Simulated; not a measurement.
Spectroscopic constants of SH, multiplicity 2 (the spin of the measured ground state).

The constants come from a fifth-degree fit in 1/R (seven points, main isotopes). In def2 and cc sets the state is the lowest found near the PBE0 minimum, followed along R.

Codes used: unnamed code (Gaussian basis) for Hartree–Fock, density functionals and correlated methods. Each number belongs to the level named beside it.

Energies at wB97M-V/def2-TZVPP:

```
R (Å)       E (hartree)
--------  -------------
1.251003  -398.72171144
1.284632  -398.72463680
1.315571  -398.72602496
1.350545  -398.72632111
1.385519  -398.72547870
1.425874  -398.72333736
1.472955  -398.71956414
```

Q: With a reduced mass of 0.9770 u, find the minimum, the force constant and the constants.

A: A fifth-degree polynomial in 1/R puts the minimum at r_e = 1.3413 Å with force constant 424 N/m. Then ω_e = (1/2πc)√(k/μ) = 2715 cm⁻¹ and B_e = h/(8π²cμr_e²) = 9.590 cm⁻¹; the cubic and quartic terms give α_e = 0.26 and ω_e x_e = 43 cm⁻¹.

The program is a first-principles code.
